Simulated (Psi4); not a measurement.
Input for Psi4:
```
memory 2 GB

molecule {
0 4
C     1.21686285    0.18064468   -0.01811021
C    -0.03073571    0.64943625   -0.01639561
H     1.55400853   -0.90155213    0.00604924
H     2.07987196    0.86156060   -0.04519938
C    -1.09237829   -0.45448601    0.02379043
H    -0.70655261   -1.50225173    0.04652436
H    -1.73516936   -0.33296119    0.90943146
H    -1.75465160   -0.37836511   -0.85251336
}

set {
  basis sto-3g
  reference uks
}

energy('b3lyp')
print_variables()
```

Task: What does this run give for the dipole moment, <S^2>?

Result: 
The dipole moment is 0.46 D and the <S^2> is 3.755.

These values belong to the quartet that the input sets, at a fixed geometry. It is an excited spin state of the prop-1-en-2-yl (isopropenyl) radical, CH2=C–CH3, whose ground state is a doublet.
